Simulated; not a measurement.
**Nudged elastic band run: BH$_{4}$NO**

The input (input.yaml):

```yaml
crystal:
  periodic: [false, false, false]
  atoms:
    - { symbol: B, position_ang: [0.217034, 0.075622, 0.002507] }
    - { symbol: O, position_ang: [0.462395, -0.241561, 1.30744] }
    - { symbol: H, position_ang: [-0.319262, -0.524469, 1.791668] }
    - { symbol: H, position_ang: [1.165205, 0.438483, -0.656349] }
    - { symbol: "N", position_ang: [-1.051237, 0.005165, -0.600948] }
    - { symbol: H, position_ang: [-1.902376, -0.284196, -0.136432] }
    - { symbol: H, position_ang: [-1.188659, 0.249555, -1.571287] }
basis:
  gaussian: { orbitals: def2-SVP }
hamiltonian:
  xc: pbe0
  dispersion: d4
neb:
  order_check: false
  images: 5
  f_tol: 0.03
  max_iterations: 60
  final_atoms:
    - { symbol: B, position_ang: [-0.26326697, -0.99528862, -0.62987362] }
    - { symbol: O, position_ang: [0.64504265, 0.54009109, 1.07342865] }
    - { symbol: H, position_ang: [0.55237898, -0.16701976, 1.72564746] }
    - { symbol: H, position_ang: [1.33268979, 0.18273624, 0.49029733] }
    - { symbol: "N", position_ang: [-1.35426564, -0.17031447, -0.79505386] }
    - { symbol: H, position_ang: [-2.09205118, -0.36303861, -1.46546013] }
    - { symbol: H, position_ang: [-1.43742763, 0.69143312, -0.26238683] }
  initial_path:
    images:
      - { positions_ang: [[0.217034, 0.075622, 0.002507], [0.462395, -0.241561, 1.30744], [-0.319262, -0.524469, 1.791668], [1.165205, 0.438483, -0.656349], [-1.051237, 0.005165, -0.600948], [-1.902376, -0.284196, -0.136432], [-1.188659, 0.249555, -1.571287]] }
      - { positions_ang: [[0.14513653, 0.04468404, 0.00100688], [0.61696892, -0.15238349, 1.31003197], [-0.21085396, -0.41464327, 1.75046738], [1.24014103, 0.26729852, -0.43188098], [-1.14776179, 0.00055895, -0.65969897], [-1.94945157, -0.45219427, -0.30050899], [-1.31107916, 0.42527853, -1.53281829]] }
      - { positions_ang: [[0.07323907, 0.01374609, -0.00049324], [0.77154283, -0.06320599, 1.31262393], [-0.10244591, -0.30481754, 1.70926677], [1.31507706, 0.09611404, -0.20741297], [-1.24428659, -0.0040471, -0.71844994], [-1.99652713, -0.62019255, -0.46458597], [-1.43349933, 0.60100205, -1.49434957]] }
      - { positions_ang: [[0.0013416, -0.01719187, -0.00199336], [0.92611675, 0.02597152, 1.3152159], [0.00596213, -0.19499181, 1.66806615], [1.3900131, -0.07507044, 0.01705505], [-1.34081138, -0.00865316, -0.77720091], [-2.0436027, -0.78819082, -0.62866296], [-1.55591949, 0.77672558, -1.45588086]] }
      - { positions_ang: [[-0.08686126, -0.34322412, -0.21128678], [0.83242538, 0.19734471, 1.23462015], [0.18810108, -0.18566779, 1.68725992], [1.37090533, 0.01086512, 0.17480247], [-1.34529614, -0.06254026, -0.7831519], [-2.0597522, -0.64647342, -0.90759535], [-1.5164222, 0.74829476, -1.05804952]] }
      - { positions_ang: [[-0.17506411, -0.66925637, -0.4205802], [0.73873402, 0.3687179, 1.1540244], [0.37024003, -0.17634377, 1.70645369], [1.35179756, 0.09680068, 0.3325499], [-1.34978089, -0.11642737, -0.78910288], [-2.07590169, -0.50475601, -1.18652774], [-1.47692492, 0.71986394, -0.66021818]] }
      - { positions_ang: [[-0.26326697, -0.99528862, -0.62987362], [0.64504265, 0.54009109, 1.07342865], [0.55237898, -0.16701976, 1.72564746], [1.33268979, 0.18273624, 0.49029733], [-1.35426564, -0.17031447, -0.79505386], [-2.09205118, -0.36303861, -1.46546013], [-1.43742763, 0.69143312, -0.26238683]] }
```

Run as:

```bash
$ dft run input.yaml --threads 1 --pin off --max-ram 2048MiB --backend cpu --events-out ev --progress --plain --runs-dir out
```

Output, in part (warnings, iteration lines):

```
NEB end point (image 0): max|allowed force component| = 2.459e-2 eV/Å (the criterion of neb.relax_end_points is 1.000e-2)
NEB end point (image 6): max|allowed force component| = 2.879e-2 eV/Å (the criterion of neb.relax_end_points is 1.000e-2)
NEB iter   1: max|band force component| = 1.266e1 eV/Å  barrier→ = 8.2336 eV  barrier← = 3.8583 eV  Δτ_max = 0.2000 Å  (167 SCF iters)
NEB iter   2: max|band force component| = 5.466e0 eV/Å  barrier→ = 5.7578 eV  barrier← = 1.3825 eV  Δτ_max = 0.2000 Å  (147 SCF iters)
NEB iter   3: max|band force component| = 2.467e0 eV/Å  barrier→ = 5.1482 eV  barrier← = 0.7729 eV  Δτ_max = 0.1987 Å  (145 SCF iters)
NEB iter   4: max|band force component| = 2.850e0 eV/Å  barrier→ = 4.5692 eV  barrier← = 0.1939 eV  Δτ_max = 0.0995 Å  (136 SCF iters)
NEB iter   5: max|band force component| = 1.724e0 eV/Å  barrier→ = 4.5221 eV  barrier← = 0.1468 eV  Δτ_max = 0.1000 Å  (132 SCF iters)
NEB iter   6: max|band force component| = 1.941e0 eV/Å  barrier→ = 4.5061 eV  barrier← = 0.1308 eV  Δτ_max = 0.0998 Å  (132 SCF iters)
NEB iter   7: max|band force component| = 1.683e0 eV/Å  barrier→ = 4.5206 eV  barrier← = 0.1453 eV  Δτ_max = 0.1973 Å  (132 SCF iters)
NEB iter   8: max|band force component| = 1.262e0 eV/Å  barrier→ = 4.5134 eV  barrier← = 0.1381 eV  Δτ_max = 0.1950 Å  (130 SCF iters)
NEB iter   9: max|band force component| = 1.128e0 eV/Å  barrier→ = 4.5076 eV  barrier← = 0.1323 eV  Δτ_max = 0.1946 Å  (132 SCF iters)
NEB iter  10: max|band force component| = 1.202e0 eV/Å  barrier→ = 4.5138 eV  barrier← = 0.1385 eV  Δτ_max = 0.1948 Å  (129 SCF iters)
NEB iter  11: max|band force component| = 8.092e-1 eV/Å  barrier→ = 4.5053 eV  barrier← = 0.1300 eV  Δτ_max = 0.0398 Å  (126 SCF iters)
NEB iter  12: max|band force component| = 5.407e-1 eV/Å  barrier→ = 4.5004 eV  barrier← = 0.1251 eV  Δτ_max = 0.0748 Å  (122 SCF iters)
NEB iter  13: max|band force component| = 2.502e-1 eV/Å  barrier→ = 4.4954 eV  barrier← = 0.1201 eV  CI = image 5  Δτ_max = 0.1879 Å  (126 SCF iters)
NEB iter  14: max|band force component| = 5.243e-1 eV/Å  barrier→ = 4.4830 eV  barrier← = 0.1077 eV  CI = image 5  Δτ_max = 0.0990 Å  (133 SCF iters)
NEB iter  15: max|band force component| = 3.881e-1 eV/Å  barrier→ = 4.5108 eV  barrier← = 0.1355 eV  CI = image 5  Δτ_max = 0.0989 Å  (125 SCF iters)
NEB iter  16: max|band force component| = 1.586e0 eV/Å  barrier→ = 4.6258 eV  barrier← = 0.2505 eV  CI = image 5  Δτ_max = 0.0492 Å  (121 SCF iters)
NEB iter  17: max|band force component| = 1.815e0 eV/Å  barrier→ = 4.6574 eV  barrier← = 0.2821 eV  CI = image 5  Δτ_max = 0.0980 Å  (115 SCF iters)
NEB iter  18: max|band force component| = 1.647e0 eV/Å  barrier→ = 4.6786 eV  barrier← = 0.3033 eV  CI = image 5  Δτ_max = 0.1934 Å  (125 SCF iters)
NEB iter  19: max|band force component| = 1.107e0 eV/Å  barrier→ = 4.7000 eV  barrier← = 0.3247 eV  CI = image 5  Δτ_max = 0.1771 Å  (129 SCF iters)
NEB iter  20: max|band force component| = 8.600e-1 eV/Å  barrier→ = 4.7580 eV  barrier← = 0.3827 eV  CI = image 5  Δτ_max = 0.0911 Å  (124 SCF iters)
NEB iter  21: max|band force component| = 7.797e-1 eV/Å  barrier→ = 4.7019 eV  barrier← = 0.3266 eV  CI = image 5  Δτ_max = 0.2000 Å  (118 SCF iters)
NEB iter  22: max|band force component| = 1.100e0 eV/Å  barrier→ = 4.5962 eV  barrier← = 0.2209 eV  CI = image 5  Δτ_max = 0.1973 Å  (127 SCF iters)
NEB iter  23: max|band force component| = 1.296e0 eV/Å  barrier→ = 4.6192 eV  barrier← = 0.2439 eV  CI = image 5  Δτ_max = 0.1997 Å  (127 SCF iters)
NEB iter  24: max|band force component| = 2.517e0 eV/Å  barrier→ = 4.9611 eV  barrier← = 0.5858 eV  CI = image 5  Δτ_max = 0.0995 Å  (125 SCF iters)
NEB iter  25: max|band force component| = 2.027e0 eV/Å  barrier→ = 4.8317 eV  barrier← = 0.4564 eV  CI = image 5  Δτ_max = 0.1361 Å  (118 SCF iters)
NEB iter  26: max|band force component| = 2.038e0 eV/Å  barrier→ = 4.8105 eV  barrier← = 0.4352 eV  CI = image 5  Δτ_max = 0.1711 Å  (125 SCF iters)
NEB iter  27: max|band force component| = 1.687e0 eV/Å  barrier→ = 4.7156 eV  barrier← = 0.3403 eV  CI = image 5  Δτ_max = 0.2000 Å  (122 SCF iters)
NEB iter  28: max|band force component| = 1.209e0 eV/Å  barrier→ = 4.5858 eV  barrier← = 0.2105 eV  CI = image 5  Δτ_max = 0.1899 Å  (127 SCF iters)
NEB iter  29: max|band force component| = 1.499e0 eV/Å  barrier→ = 4.6173 eV  barrier← = 0.2420 eV  CI = image 5  Δτ_max = 0.2000 Å  (125 SCF iters)
NEB iter  30: max|band force component| = 1.224e0 eV/Å  barrier→ = 4.5900 eV  barrier← = 0.2147 eV  CI = image 5  Δτ_max = 0.1716 Å  (128 SCF iters)
NEB iter  31: max|band force component| = 1.789e0 eV/Å  barrier→ = 4.6213 eV  barrier← = 0.2460 eV  CI = image 5  Δτ_max = 0.1973 Å  (123 SCF iters)
NEB iter  32: max|band force component| = 2.229e0 eV/Å  barrier→ = 4.7350 eV  barrier← = 0.3597 eV  CI = image 5  Δτ_max = 0.1958 Å  (127 SCF iters)
NEB iter  33: max|band force component| = 1.796e0 eV/Å  barrier→ = 4.5952 eV  barrier← = 0.2200 eV  CI = image 5  Δτ_max = 0.1949 Å  (133 SCF iters)
NEB iter  34: max|band force component| = 2.153e0 eV/Å  barrier→ = 4.6407 eV  barrier← = 0.2654 eV  CI = image 5  Δτ_max = 0.1910 Å  (122 SCF iters)
NEB iter  35: max|band force component| = 8.880e-1 eV/Å  barrier→ = 4.5057 eV  barrier← = 0.1304 eV  CI = image 5  Δτ_max = 0.1220 Å  (125 SCF iters)
NEB iter  36: max|band force component| = 4.492e-1 eV/Å  barrier→ = 4.4645 eV  barrier← = 0.0892 eV  CI = image 5  Δτ_max = 0.0815 Å  (126 SCF iters)
NEB iter  37: max|band force component| = 3.533e-1 eV/Å  barrier→ = 4.4407 eV  barrier← = 0.0654 eV  CI = image 5  Δτ_max = 0.0679 Å  (124 SCF iters)
NEB iter  38: max|band force component| = 9.585e-1 eV/Å  barrier→ = 4.4280 eV  barrier← = 0.0527 eV  CI = image 5  Δτ_max = 0.0341 Å  (121 SCF iters)
NEB iter  39: max|band force component| = 6.219e-1 eV/Å  barrier→ = 4.4200 eV  barrier← = 0.0448 eV  CI = image 5  Δτ_max = 0.0679 Å  (107 SCF iters)
NEB iter  40: max|band force component| = 4.655e-1 eV/Å  barrier→ = 4.4202 eV  barrier← = 0.0449 eV  CI = image 5  Δτ_max = 0.1361 Å  (118 SCF iters)
NEB iter  41: max|band force component| = 7.582e-1 eV/Å  barrier→ = 4.4384 eV  barrier← = 0.0631 eV  CI = image 5  Δτ_max = 0.1347 Å  (125 SCF iters)
NEB iter  42: max|band force component| = 6.814e-1 eV/Å  barrier→ = 4.4187 eV  barrier← = 0.0434 eV  CI = image 5  Δτ_max = 0.1789 Å  (125 SCF iters)
NEB iter  43: max|band force component| = 5.569e-1 eV/Å  barrier→ = 4.4167 eV  barrier← = 0.0414 eV  CI = image 5  Δτ_max = 0.2000 Å  (122 SCF iters)
NEB iter  44: max|band force component| = 5.664e-1 eV/Å  barrier→ = 4.4357 eV  barrier← = 0.0604 eV  CI = image 5  Δτ_max = 0.1113 Å  (123 SCF iters)
NEB iter  45: max|band force component| = 8.243e-1 eV/Å  barrier→ = 4.4518 eV  barrier← = 0.0765 eV  CI = image 5  Δτ_max = 0.0556 Å  (121 SCF iters)
NEB iter  46: max|band force component| = 8.717e-1 eV/Å  barrier→ = 4.4540 eV  barrier← = 0.0787 eV  CI = image 5  Δτ_max = 0.0558 Å  (117 SCF iters)
NEB iter  47: max|band force component| = 6.988e-1 eV/Å  barrier→ = 4.4489 eV  barrier← = 0.0736 eV  CI = image 5  Δτ_max = 0.1098 Å  (121 SCF iters)
NEB iter  48: max|band force component| = 7.157e-1 eV/Å  barrier→ = 4.4456 eV  barrier← = 0.0703 eV  CI = image 5  Δτ_max = 0.1116 Å  (122 SCF iters)
NEB iter  49: max|band force component| = 7.791e-1 eV/Å  barrier→ = 4.4491 eV  barrier← = 0.0738 eV  CI = image 5  Δτ_max = 0.0559 Å  (121 SCF iters)
NEB iter  50: max|band force component| = 6.113e-1 eV/Å  barrier→ = 4.4359 eV  barrier← = 0.0606 eV  CI = image 5  Δτ_max = 0.1110 Å  (119 SCF iters)
NEB iter  51: max|band force component| = 5.717e-1 eV/Å  barrier→ = 4.4179 eV  barrier← = 0.0426 eV  CI = image 5  Δτ_max = 0.1978 Å  (111 SCF iters)
NEB iter  52: max|band force component| = 3.991e-1 eV/Å  barrier→ = 4.4591 eV  barrier← = 0.0838 eV  CI = image 5  Δτ_max = 0.0991 Å  (125 SCF iters)
NEB iter  53: max|band force component| = 4.976e-1 eV/Å  barrier→ = 4.4282 eV  barrier← = 0.0529 eV  CI = image 5  Δτ_max = 0.0765 Å  (118 SCF iters)
NEB iter  54: max|band force component| = 4.157e-1 eV/Å  barrier→ = 4.4174 eV  barrier← = 0.0421 eV  CI = image 5  Δτ_max = 0.0984 Å  (121 SCF iters)
NEB iter  55: max|band force component| = 7.920e-1 eV/Å  barrier→ = 4.4233 eV  barrier← = 0.0480 eV  CI = image 5  Δτ_max = 0.0494 Å  (118 SCF iters)
NEB iter  56: max|band force component| = 6.355e-1 eV/Å  barrier→ = 4.4228 eV  barrier← = 0.0475 eV  CI = image 5  Δτ_max = 0.0955 Å  (107 SCF iters)
NEB iter  57: max|band force component| = 3.333e-1 eV/Å  barrier→ = 4.4388 eV  barrier← = 0.0635 eV  CI = image 5  Δτ_max = 0.1884 Å  (122 SCF iters)
NEB iter  58: max|band force component| = 2.608e-1 eV/Å  barrier→ = 4.3959 eV  barrier← = 0.0206 eV  CI = image 5  Δτ_max = 0.0993 Å  (130 SCF iters)
NEB iter  59: max|band force component| = 2.957e-1 eV/Å  barrier→ = 4.4010 eV  barrier← = 0.0257 eV  CI = image 5  Δτ_max = 0.0932 Å  (124 SCF iters)
NEB iter  60: max|band force component| = 3.469e-1 eV/Å  barrier→ = 4.4045 eV  barrier← = 0.0292 eV  CI = image 5  Δτ_max = 0.0472 Å  (121 SCF iters)
Error: NEB band did not converge after 60 iterations: max|band force component| = 3.47e-1 eV/Å (threshold 3.0e-2); raise `neb.max_iterations` in a new run, which can start from the last band evaluated (`neb.initial_path`, with `crystal.atoms` and `neb.final_atoms` set to its first and last images), …
```

It did not converge within its limit. The band didn't meet its force threshold, so its energies are provisional: the largest band force was still 0.35 eV/Å, and over the last iterations the top stayed at 4.40 eV. Neighbouring images lie up to 2.0 Å apart, so the band is torn or far too coarse. The orbitals stay closed-shell, which can raise the energy where a bond breaks towards radicals; this wasn't checked here.

Final band (atoms are numbered from 1 in the order of the input):

```
image  path coordinate (Å)  energy (eV)  B1–O2 (Å)  B1–H4 (Å)  O2–H4 (Å)
    0                 0.00         0.00       1.37       1.21       2.19
    1                 1.26         0.58       1.35       1.21       2.17
    2                 2.52         0.31       1.36       1.21       2.18
    3                 3.78         0.24       1.37       1.20       2.12
    4                 5.04         3.01       1.51       1.28       1.67
    5                 6.30         4.40       2.50       2.42       0.97
    6                 8.34         4.38       2.47       2.28       0.97
```

The run took 3.5 min on 1 thread of Intel(R) Xeon(R) 6975P-C (Granite Rapids), with other jobs on the host, peak memory 0.13 GiB.
